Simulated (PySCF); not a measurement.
Order these species by their calculated properties.

Species are written as SMILES; each is one conformer at its optimised geometry, gas phase, non-relativistic unless stated; the electronic structure was computed with PySCF and density fitting.

Dipoles, sizes and rotational constants follow the conformer. The torsions of the flexible species, by atom-mapped SMILES:
- `[CH3:1][Si:2]([CH3:3])([SH:4])[CH2:5][F:6]`: C1–Si2–C5–F6 63°, H–S4–Si2–C1 -62°
- `[F:1][C@@H:2]1[C@H:3]([SH:4])[C@@H:5]1[CH:6]1[CH2:7][CH2:8]1`: C3–C5–C6–C7 166°, H–S4–C3–C2 -4°
- `[CH3:1][CH:2]([CH3:3])[Si@@H:4]([F:5])[SH:6]`: C1–C2–Si4–F5 -173°, H–S6–Si4–C2 -149°
- `[CH3:1][O:2][CH2:3][CH2:4][C:5](=[O:6])[OH:7]`: C1–O2–C3–C4 180°, O2–C3–C4–C5 180°, C3–C4–C5–O6 0°, H–O7–C5–C4 180°
- `[CH3:1][C:2]([CH3:3])([CH3:4])[P@H:5](=[O:6])[PH2:7]`: C1–C2–P5–O6 -53°, H–P7–P5–C2 94°, H–P7–P5–C2 -174°
- `[CH2:1]=[CH:2][PH+:3]([CH:4]=[CH2:5])[CH2:6][PH2:7]`: C1–C2–P3–C4 119°, C2–P3–C4–C5 -13°, C2–P3–C6–P7 -60°, H–P7–C6–P3 95°, H–P7–C6–P3 -172°
- `[F:1][CH2:2][S:3][CH2:4][CH2:5][SiH3:6]`: F1–C2–S3–C4 -79°, C2–S3–C4–C5 68°, S3–C4–C5–Si6 51°

(1) Rank by smallest rotational constant, lowest first (GFN2-xTB).
A. `C[Si](C)(S)CF`
B. `S=c1cc1`
C. `CC(C)[Si@@H](F)S`
D. `F[C@@H]1[C@H](S)[C@@H]1C1CC1`
E. `C[Si@@H](F)Cl`

(2) Rank by static isotropic polarisability, lowest first (wB97X-D/def2-SVPD at GFN2-xTB geometries).
A. `CC(C)[Si@@H](F)S`
B. `C[Si](C)(S)CF`
C. `CC(C)(C)[P@H](=O)P`
D. `C[Si@@H](F)Cl`
E. `COCCC(=O)O`
F. `S=C1C=C1`
G. `F[C@@H]1[C@H](S)[C@@H]1C1CC1`

(3) By how much do the two ends of that ranking differ?

(4) Rank by lowest triplet excitation (Tamm–Dancoff), highest first (TDA wB97X-D/def2-SVPD at GFN2-xTB geometries).
A. `CC(C)[Si@@H](F)S`
B. `F[C@@H]1[C@H](S)[C@@H]1C1CC1`
C. `CC(C)(C)[P@H](=O)P`
D. `C[Si@@H](F)Cl`
E. `S=c1cc1`
F. `C=C[PH+](C=C)CP`

(5) Rank by lowest singlet excitation, lowest first (TDDFT wB97X-D/def2-SVPD at GFN2-xTB geometries).
A. `C=C[PH+](C=C)CP`
B. `CC([Si@H](S)F)C`
C. `S=c1cc1`
D. `F[C@@H]1[C@H](S)[C@@H]1C1CC1`
E. `C[Si@@H](F)Cl`

(6) By how much do the two ends of that ranking differ?

(7) Rank by HOMO energy, highest first (wB97X-D/def2-SVPD at GFN2-xTB geometries).
A. `CC(C)(C)[P@H](=O)P`
B. `FCSCC[SiH3]`
C. `F[C@@H]1[C@H](S)[C@@H]1C1CC1`
D. `CC(C)[Si@@H](F)S`
E. `C[Si@@H](F)Cl`
F. `COCCC(=O)O`
G. `C=C[PH+](C=C)CP`

(8) By how much do the two ends of that ranking differ?

(9) Rank by electronic spatial extent ⟨r²⟩ about the centre of nuclear charge, highest first (wB97X-D/def2-SVPD at GFN2-xTB geometries).
A. `C[Si](CF)(S)C`
B. `COCCC(=O)O`
C. `F[C@@H]1[C@H](S)[C@@H]1C1CC1`
D. `CC(C)(C)[P@H](=O)P`
E. `C=C[PH+](C=C)CP`
F. `C[Si@@H](F)Cl`
G. `c1cc1=S`

Answers

(1) D (1.005 GHz), C (1.124 GHz), A (1.318 GHz), E (2.438 GHz), B (3.643 GHz).

(2) D (50.0 au), F (54.6 au), E (61.7 au), A (81.8 au), B (84.6 au), G (86.5 au), C (100.7 au).

(3) By 50.7 au, between `CC(C)(C)[P@H](=O)P` and `C[Si@@H](F)Cl`.

(4) D (7.85 eV), A (5.89 eV), C (5.43 eV), B (5.23 eV), F (4.39 eV), E (3.17 eV).

(5) C (3.46 eV), D (5.67 eV), A (6.05 eV), B (6.26 eV), E (8.27 eV).

(6) By 4.81 eV, between `C[Si@@H](F)Cl` and `S=c1cc1`.

(7) C (-8.53 eV), B (-8.91 eV), A (-9.07 eV), D (-9.38 eV), F (-9.55 eV), E (-10.98 eV), G (-13.46 eV).

(8) By 4.93 eV, between `F[C@@H]1[C@H](S)[C@@H]1C1CC1` and `C=C[PH+](C=C)CP`.

(9) E (1273 bohr²), C (1222 bohr²), D (1193 bohr²), B (1111 bohr²), A (1051 bohr²), F (511 bohr²), G (336 bohr²).

Run times: 9 timed runs behind this (TDDFT wB97X-D/def2-SVPD; inputs of 6 to 19 atoms) needed 3.4 s to 1.9 min of wall time each (median 52 s), on one thread of Arm Neoverse N1 or Arm Neoverse V1 (where recorded). Some hosts were shared with other jobs, which can slow a run.
